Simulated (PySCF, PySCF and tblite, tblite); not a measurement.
# C₄H₈FN: a scan of pyramidal angle, part 3 of 4

PySCF and tblite. Atoms count from 0. Earlier steps stand in the parts before.

### 13 Shieldings, coordinate held at 38.2: PBE0/pcSseg-1

What the job is given:

```
{"job": {"kind": "nmr", "xc": "PBE0", "basis": "pcSseg-1", "every": 1, "pop": false}, "charge": 0, "multiplicity": 1}
F      0.867691    -1.922860    -0.593270
C      0.283206    -1.071449     0.328635
C     -1.032744    -0.513999    -0.227893
C     -0.801191     1.012841    -0.266300
N      0.637316     1.210237    -0.334500
C      1.174598     0.172159     0.527071
H      0.165620    -1.664566     1.239625
H     -1.887754    -0.786071     0.386115
H     -1.183656    -0.908811    -1.233043
H     -1.153279     1.466124     0.665271
H     -1.301843     1.499261    -1.101571
H      0.954627     1.051045    -1.287233
H      2.218146    -0.038712     0.300373
H      1.093032     0.510925     1.563644
```

The program printed:

```text
coarse grid: 11456 points
cycle   1  E = -311.3487793732  dE =  7.178e-01  |g| = 5.222e-01  |ddm| = 3.203e+00
cycle   2  E = -311.3226326384  dE =  2.615e-02  |g| = 6.908e-01  |ddm| = 8.664e-01
cycle   3  E = -311.3994854798  dE = -7.685e-02  |g| = 6.169e-02  |ddm| = 4.837e-01
cycle   4  E = -311.4000827319  dE = -5.973e-04  |g| = 2.760e-02  |ddm| = 5.803e-02
cycle   5  E = -311.4002497530  dE = -1.670e-04  |g| = 5.275e-03  |ddm| = 2.411e-02
cycle   6  E = -311.4002554747  dE = -5.722e-06  |g| = 1.073e-03  |ddm| = 5.235e-03
final grid: 110408 points
cycle   7  E = -311.4419285164  dE = -3.648e-05  |g| = 9.014e-03  |ddm| = 2.505e-02
cycle   8  E = -311.4419160013  dE =  1.252e-05  |g| = 1.219e-02  |ddm| = 1.684e-02
cycle   9  E = -311.4419472268  dE = -3.123e-05  |g| = 9.617e-04  |ddm| = 9.228e-03
cycle  10  E = -311.4419473724  dE = -1.456e-07  |g| = 2.713e-04  |ddm| = 8.133e-04
cycle  11  E = -311.4419473836  dE = -1.121e-08  |g| = 4.154e-05  |ddm| = 1.828e-04
cycle  12  E = -311.4419473839  dE = -2.780e-10  |g| = 1.954e-05  |ddm| = 4.650e-05
converged SCF energy = -311.4419473839

GIAO shielding tensors (ppm)
atom      isotropic    diamagn.    paramagn.     s11        s22        s33       span
  0 F      365.598     473.871    -108.273    309.312    366.558    420.923    111.611
  1 C       86.998     244.676    -157.678     49.199     80.429    131.365     82.166
  2 C      147.652     249.807    -102.155    120.968    153.137    168.851     47.882
  3 C      134.816     245.913    -111.097     92.764    140.002    171.683     78.919
  4 N      210.751     319.493    -108.742    175.556    223.266    233.431     57.876
  5 C      125.695     246.289    -120.594     95.081    131.363    150.641     55.560
  6 H       26.439      29.937      -3.497     23.361     26.238     29.719      6.358
  7 H       29.546      30.083      -0.537     25.258     27.637     35.745     10.487
  8 H       29.940      30.336      -0.396     25.595     28.438     35.787     10.192
  9 H       29.190      29.624      -0.433     23.218     27.943     36.411     13.193
 10 H       28.367      29.304      -0.937     23.632     26.642     34.827     11.195
 11 H       30.535      32.915      -2.380     23.252     28.175     40.179     16.927
 12 H       28.285      29.193      -0.908     24.230     26.680     33.944      9.714
 13 H       29.092      29.645      -0.553     23.617     27.867     35.790     12.173
```

Run time: 6.4 s. Hardware: 1 thread of AMD EPYC 9B45, shared host; peak memory 0.78 GiB.

Key values: HOMO -6.74 eV, LUMO 1.30 eV; dipole 1.18 D.

### 14 Couplings, coordinate held at -44.6: B3LYP/pcJ-1+6-31G*

What the job is given:

```
{"job": {"kind": "j", "xc": "B3LYP", "basis": {"default": "6-31G*", "H": "pcJ-1", "F": "pcJ-1", "N": "pcJ-1"}, "nuclei": ["H", "F", "N"], "every": 2, "pop": false}, "charge": 0, "multiplicity": 1}
F      0.715363    -2.192775    -0.259813
C      0.228498    -1.088138     0.404614
C     -1.046377    -0.566873    -0.266723
C     -0.781708     0.932475    -0.379262
N      0.655230     0.998786    -0.704068
C      1.211736     0.087416     0.316711
H      0.074444    -1.416393     1.438450
H     -1.948955    -0.797588     0.294206
H     -1.113912    -1.010658    -1.259313
H     -1.017314     1.424727     0.575341
H     -1.364258     1.402731    -1.172855
H      0.924217     1.916212    -0.352751
H      2.199571    -0.258016     0.005602
H      1.292850     0.560585     1.303238
```

The program printed:

```text
coarse grid: 11456 points
cycle   1  E = -311.7799806946  dE =  6.630e-01  |g| = 5.793e-01  |ddm| = 3.010e+00
cycle   2  E = -311.7349405333  dE =  4.504e-02  |g| = 8.120e-01  |ddm| = 9.909e-01
cycle   3  E = -311.8432685019  dE = -1.083e-01  |g| = 7.047e-02  |ddm| = 5.524e-01
cycle   4  E = -311.8439731910  dE = -7.047e-04  |g| = 3.594e-02  |ddm| = 7.138e-02
cycle   5  E = -311.8442573695  dE = -2.842e-04  |g| = 5.738e-03  |ddm| = 3.163e-02
cycle   6  E = -311.8442641175  dE = -6.748e-06  |g| = 1.088e-03  |ddm| = 5.750e-03
final grid: 110408 points
cycle   7  E = -311.8294050580  dE = -7.715e-05  |g| = 7.656e-03  |ddm| = 2.634e-02
cycle   8  E = -311.8293933810  dE =  1.168e-05  |g| = 1.089e-02  |ddm| = 1.434e-02
cycle   9  E = -311.8294182827  dE = -2.490e-05  |g| = 9.278e-04  |ddm| = 8.231e-03
cycle  10  E = -311.8294183966  dE = -1.139e-07  |g| = 3.757e-04  |ddm| = 7.815e-04
cycle  11  E = -311.8294184194  dE = -2.279e-08  |g| = 4.594e-05  |ddm| = 2.631e-04
cycle  12  E = -311.8294184198  dE = -3.902e-10  |g| = 1.349e-05  |ddm| = 4.939e-05
converged SCF energy = -311.8294184198

Indirect spin-spin couplings (Hz)
  i      j    bonds     total        FC       PSO       DSO        SD
  0 F    4 N    3      0.287    -0.082     0.224     0.052     0.094
  0 F    6 H    2     64.002    60.563     8.121    -0.872    -3.810
  0 F    7 H    3      6.376     6.181     1.589    -1.186    -0.208
  0 F    8 H    3     36.220    36.089     0.306     0.682    -0.857
  0 F    9 H    4     -0.748    -0.079     0.837    -1.501    -0.006
  0 F   11 H    4     -0.298    -0.040     1.643    -1.827    -0.074
  0 F   12 H    3     27.076    26.509     0.642     0.531    -0.605
  0 F   13 H    3     28.417    29.634     0.662    -1.628    -0.251
  4 N    6 H    3     -2.045    -2.093    -0.135     0.175     0.008
  4 N    7 H    3     -5.042    -5.114    -0.128     0.197     0.003
  4 N    8 H    3     -0.172    -0.206     0.019    -0.008     0.024
  4 N    9 H    2      0.339     0.279    -0.084     0.095     0.049
  4 N   10 H    2     -5.793    -5.766    -0.078     0.051    -0.000
  4 N   11 H    1    -54.656   -51.336    -2.902    -0.346    -0.073
  4 N   12 H    2     -6.244    -6.241    -0.050     0.033     0.014
  4 N   13 H    2      0.438     0.384    -0.087     0.092     0.049
  6 H    7 H    3      9.083     8.966    -0.333     0.451         -
  6 H    8 H    3      4.563     5.366     1.508    -2.311         -
  6 H    9 H    4     -0.247    -0.184    -0.034    -0.029         -
  6 H   10 H    4     -1.235    -0.630     1.318    -1.923         -
  6 H   12 H    3      0.253     0.786     0.967    -1.499         -
  6 H   13 H    3      7.865     7.643    -0.560     0.781         -
  7 H    8 H    2    -13.901   -13.485     1.730    -2.147         -
  7 H    9 H    3      6.107     6.071    -0.100     0.136         -
  7 H   10 H    3      0.083     0.472     0.711    -1.101         -
  7 H   11 H    4      1.112     1.562     1.666    -2.116         -
  7 H   12 H    4     -1.232    -0.584     1.471    -2.120         -
  7 H   13 H    4     -0.564    -0.197     0.703    -1.070         -
  8 H    9 H    3     12.578    13.499     1.700    -2.621         -
  8 H   10 H    3      8.007     7.998    -0.137     0.146         -
  8 H   11 H    4     -0.783    -0.485     2.012    -2.309         -
  8 H   12 H    4      0.489     0.860     0.817    -1.188         -
  8 H   13 H    4     -0.955    -0.319     1.470    -2.106         -
  9 H   10 H    2     -9.261    -8.742     1.643    -2.162         -
  9 H   11 H    3      6.908     6.816    -0.478     0.570         -
  9 H   12 H    4     -1.325    -0.752     1.401    -1.974         -
 10 H   11 H    3      0.185     0.434     0.966    -1.215         -
 10 H   12 H    4      0.956     1.421     1.588    -2.053         -
 10 H   13 H    4     -1.311    -0.763     1.382    -1.930         -
 11 H   12 H    3      0.080     0.366     1.165    -1.452         -
 11 H   13 H    3      9.205     9.040    -0.647     0.811         -
 12 H   13 H    2    -12.408   -11.918     1.530    -2.021         -
```

Wall time 12 s (1 thread of AMD EPYC 9B45, shared host); peak memory 0.87 GiB.

Key values: HOMO -6.77 eV, LUMO 0.80 eV; dipole 2.97 D.

### 15 Couplings, coordinate held at -0.2: B3LYP/pcJ-1+6-31G*

What the job is given:

```
{"job": {"kind": "j", "xc": "B3LYP", "basis": {"default": "6-31G*", "H": "pcJ-1", "F": "pcJ-1", "N": "pcJ-1"}, "nuclei": ["H", "F", "N"], "every": 2, "pop": false}, "charge": 0, "multiplicity": 1}
F      0.768637    -2.060792    -0.482145
C      0.257578    -1.097119     0.367230
C     -1.057559    -0.544679    -0.199392
C     -0.828926     0.969019    -0.362014
N      0.593635     1.102622    -0.353549
C      1.220514     0.099940     0.445283
H      0.135228    -1.600386     1.330989
H     -1.899628    -0.762794     0.453115
H     -1.234178    -1.013987    -1.166164
H     -1.301551     1.509749     0.478889
H     -1.254176     1.351775    -1.291955
H      1.091289     1.814067    -0.842671
H      2.204885    -0.171880     0.057596
H      1.332359     0.405696     1.502014
```

The program printed:

```text
coarse grid: 11456 points
cycle   1  E = -311.7770503071  dE =  7.181e-01  |g| = 5.893e-01  |ddm| = 3.061e+00
cycle   2  E = -311.7242952915  dE =  5.276e-02  |g| = 8.412e-01  |ddm| = 9.858e-01
cycle   3  E = -311.8420805560  dE = -1.178e-01  |g| = 6.023e-02  |ddm| = 5.721e-01
cycle   4  E = -311.8425815191  dE = -5.010e-04  |g| = 3.585e-02  |ddm| = 7.081e-02
cycle   5  E = -311.8428683227  dE = -2.868e-04  |g| = 5.175e-03  |ddm| = 3.102e-02
cycle   6  E = -311.8428729118  dE = -4.589e-06  |g| = 2.253e-03  |ddm| = 5.881e-03
final grid: 110408 points
cycle   7  E = -311.8276177192  dE = -6.765e-05  |g| = 9.101e-03  |ddm| = 2.283e-02
cycle   8  E = -311.8275983116  dE =  1.941e-05  |g| = 1.373e-02  |ddm| = 1.708e-02
cycle   9  E = -311.8276350822  dE = -3.677e-05  |g| = 7.909e-04  |ddm| = 9.890e-03
cycle  10  E = -311.8276351817  dE = -9.950e-08  |g| = 3.495e-04  |ddm| = 7.899e-04
cycle  11  E = -311.8276352029  dE = -2.119e-08  |g| = 4.731e-05  |ddm| = 2.505e-04
cycle  12  E = -311.8276352032  dE = -3.412e-10  |g| = 2.249e-05  |ddm| = 4.581e-05
converged SCF energy = -311.8276352032

Indirect spin-spin couplings (Hz)
  i      j    bonds     total        FC       PSO       DSO        SD
  0 F    4 N    3      0.566     0.111     0.118     0.056     0.281
  0 F    6 H    2     64.561    61.252     8.021    -0.854    -3.859
  0 F    7 H    3     14.451    14.654     1.470    -1.358    -0.315
  0 F    8 H    3     41.431    41.415     0.156     0.767    -0.907
  0 F    9 H    4      1.593     1.946     1.200    -1.548    -0.006
  0 F   10 H    4     -0.790    -0.624     1.043    -1.002    -0.208
  0 F   12 H    3     29.176    28.616     0.593     0.585    -0.619
  0 F   13 H    3     29.915    31.029     0.765    -1.609    -0.270
  4 N    6 H    3     -3.593    -3.655    -0.118     0.164     0.016
  4 N    7 H    3     -3.310    -3.376    -0.121     0.171     0.016
  4 N    8 H    3     -0.347    -0.423     0.004     0.066     0.005
  4 N    9 H    2     -1.022    -1.047    -0.089     0.060     0.055
  4 N   10 H    2     -0.437    -0.389    -0.094     0.056    -0.009
  4 N   11 H    1   -105.784  -102.056    -2.798    -0.438    -0.492
  4 N   12 H    2     -0.469    -0.448    -0.067     0.047    -0.002
  4 N   13 H    2     -1.693    -1.709    -0.101     0.059     0.058
  6 H    7 H    3      8.973     8.813    -0.424     0.584         -
  6 H    8 H    3      2.234     2.933     1.323    -2.023         -
  6 H    9 H    4     -0.531    -0.292     0.397    -0.635         -
  6 H   10 H    4     -1.019    -0.404     1.387    -2.002         -
  6 H   11 H    4      0.475     0.893     2.052    -2.470         -
  6 H   12 H    3      0.030     0.556     0.977    -1.503         -
  6 H   13 H    3      6.162     5.957    -0.507     0.712         -
  7 H    8 H    2    -14.670   -14.281     1.712    -2.101         -
  7 H    9 H    3      8.354     8.197    -0.317     0.474         -
  7 H   10 H    3      0.712     1.247     0.988    -1.524         -
  7 H   12 H    4     -1.328    -0.691     1.456    -2.093         -
  7 H   13 H    4     -0.618    -0.323     0.541    -0.837         -
  8 H    9 H    3      8.894     9.696     1.530    -2.332         -
  8 H   10 H    3     11.147    11.021    -0.352     0.478         -
  8 H   11 H    4     -0.358    -0.100     1.415    -1.672         -
  8 H   12 H    4      0.843     1.254     0.934    -1.345         -
  8 H   13 H    4     -0.821    -0.205     1.467    -2.082         -
  9 H   10 H    2     -9.159    -8.670     1.619    -2.109         -
  9 H   11 H    3     -1.509    -1.256     1.973    -2.225         -
  9 H   12 H    4     -0.673    -0.130     1.515    -2.059         -
  9 H   13 H    4      1.590     1.600    -0.151     0.141         -
 10 H   11 H    3      3.829     3.828     0.625    -0.624         -
 10 H   12 H    4     -0.606    -0.190     1.387    -1.803         -
 10 H   13 H    4     -1.082    -0.541     1.527    -2.068         -
 11 H   12 H    3      3.415     3.421     0.578    -0.584         -
 11 H   13 H    3     -1.781    -1.547     1.919    -2.154         -
 12 H   13 H    2    -11.548   -11.084     1.494    -1.958         -
```

Wall time 12 s (1 thread of AMD EPYC 9B45, shared host); peak memory 0.87 GiB.

This run: HOMO -5.52 eV, LUMO 1.19 eV; dipole 1.73 D.

### 16 Couplings, coordinate held at 45.5: B3LYP/pcJ-1+6-31G*

What the job is given:

```
{"job": {"kind": "j", "xc": "B3LYP", "basis": {"default": "6-31G*", "H": "pcJ-1", "F": "pcJ-1", "N": "pcJ-1"}, "nuclei": ["H", "F", "N"], "every": 2, "pop": false}, "charge": 0, "multiplicity": 1}
F      0.891384    -1.888737    -0.615809
C      0.293408    -1.055968     0.315559
C     -1.020686    -0.499808    -0.241618
C     -0.792355     1.021476    -0.255035
N      0.657458     1.241722    -0.353292
C      1.167291     0.188488     0.534064
H      0.178241    -1.661610     1.218649
H     -1.880406    -0.782261     0.361397
H     -1.164427    -0.881578    -1.253306
H     -1.134870     1.461308     0.686672
H     -1.307211     1.520834    -1.075347
H      0.860805     0.841890    -1.272281
H      2.217749    -0.017470     0.330480
H      1.066844     0.527458     1.569057
```

The program printed:

```text
coarse grid: 11456 points
cycle   1  E = -311.7872965250  dE =  6.570e-01  |g| = 5.705e-01  |ddm| = 2.998e+00
cycle   2  E = -311.7465861617  dE =  4.071e-02  |g| = 7.941e-01  |ddm| = 9.398e-01
cycle   3  E = -311.8474536912  dE = -1.009e-01  |g| = 7.660e-02  |ddm| = 5.207e-01
cycle   4  E = -311.8483640676  dE = -9.104e-04  |g| = 3.561e-02  |ddm| = 7.706e-02
cycle   5  E = -311.8486446458  dE = -2.806e-04  |g| = 6.171e-03  |ddm| = 3.255e-02
cycle   6  E = -311.8486525637  dE = -7.918e-06  |g| = 1.066e-03  |ddm| = 6.002e-03
final grid: 110408 points
cycle   7  E = -311.8338513518  dE = -7.489e-05  |g| = 7.987e-03  |ddm| = 2.263e-02
cycle   8  E = -311.8338389900  dE =  1.236e-05  |g| = 1.145e-02  |ddm| = 1.423e-02
cycle   9  E = -311.8338650703  dE = -2.608e-05  |g| = 9.564e-04  |ddm| = 8.139e-03
cycle  10  E = -311.8338652000  dE = -1.297e-07  |g| = 3.751e-04  |ddm| = 8.646e-04
cycle  11  E = -311.8338652244  dE = -2.435e-08  |g| = 4.806e-05  |ddm| = 2.723e-04
cycle  12  E = -311.8338652248  dE = -4.228e-10  |g| = 1.819e-05  |ddm| = 5.449e-05
converged SCF energy = -311.8338652248

Indirect spin-spin couplings (Hz)
  i      j    bonds     total        FC       PSO       DSO        SD
  0 F    4 N    3      0.273    -0.141     0.091     0.062     0.261
  0 F    6 H    2     63.749    60.103     8.247    -0.865    -3.736
  0 F    7 H    3     15.492    15.828     1.372    -1.418    -0.290
  0 F    8 H    3     41.122    40.966     0.291     0.738    -0.873
  0 F    9 H    4      1.992     2.462     1.145    -1.569    -0.046
  0 F   10 H    4     -0.547    -0.400     1.164    -1.118    -0.193
  0 F   12 H    3     22.735    21.815     1.028     0.440    -0.548
  0 F   13 H    3     32.465    34.037     0.453    -1.786    -0.239
  4 N    6 H    3     -0.703    -0.831    -0.075     0.192     0.011
  4 N    7 H    3     -0.714    -0.850    -0.070     0.194     0.012
  4 N    8 H    3      0.262     0.189    -0.035     0.078     0.030
  4 N    9 H    2     -3.671    -3.646    -0.063     0.033     0.005
  4 N   10 H    2     -2.597    -2.582    -0.085     0.062     0.008
  4 N   11 H    1    -53.796   -50.416    -2.941    -0.390    -0.049
  4 N   12 H    2     -2.386    -2.376    -0.081     0.054     0.017
  4 N   13 H    2     -4.616    -4.601    -0.058     0.034     0.009
  6 H    7 H    3      8.446     8.327    -0.358     0.477         -
  6 H    8 H    3      1.860     2.568     1.309    -2.018         -
  6 H    9 H    4     -0.487    -0.262     0.342    -0.568         -
  6 H   10 H    4     -1.127    -0.503     1.379    -2.003         -
  6 H   11 H    4     -1.113    -0.415     1.414    -2.112         -
  6 H   12 H    3     -0.190     0.248     0.795    -1.234         -
  6 H   13 H    3      5.620     5.480    -0.367     0.507         -
  7 H    8 H    2    -15.219   -14.847     1.712    -2.085         -
  7 H    9 H    3      8.395     8.296    -0.223     0.322         -
  7 H   10 H    3      0.414     0.889     0.860    -1.335         -
  7 H   11 H    4     -1.111    -0.474     1.370    -2.007         -
  7 H   12 H    4     -1.283    -0.637     1.438    -2.085         -
  7 H   13 H    4     -0.431    -0.171     0.417    -0.678         -
  8 H    9 H    3     10.700    11.585     1.604    -2.488         -
  8 H   10 H    3      9.266     9.205    -0.222     0.283         -
  8 H   11 H    4     -0.168    -0.294    -1.091     1.216         -
  8 H   12 H    4      1.052     1.524     1.096    -1.568         -
  8 H   13 H    4     -0.835    -0.199     1.456    -2.092         -
  9 H   10 H    2    -13.409   -12.888     1.632    -2.153         -
  9 H   11 H    3     14.613    15.213     2.848    -3.448         -
  9 H   12 H    4     -0.919    -0.361     1.404    -1.962         -
 10 H   11 H    3      4.836     4.827    -0.065     0.074         -
 10 H   12 H    4      1.538     2.004     1.601    -2.067         -
 10 H   13 H    4     -0.652    -0.095     1.417    -1.974         -
 11 H   12 H    3      5.403     5.357    -0.229     0.276         -
 11 H   13 H    3     14.781    15.381     2.819    -3.419         -
 12 H   13 H    2    -15.078   -14.577     1.528    -2.030         -
```

Wall time 12 s (1 thread of AMD EPYC 9B45, shared host); peak memory 0.85 GiB.

This run: HOMO -6.84 eV, LUMO 1.09 eV; dipole 1.58 D.

(Part 3 of 4 ends here.)
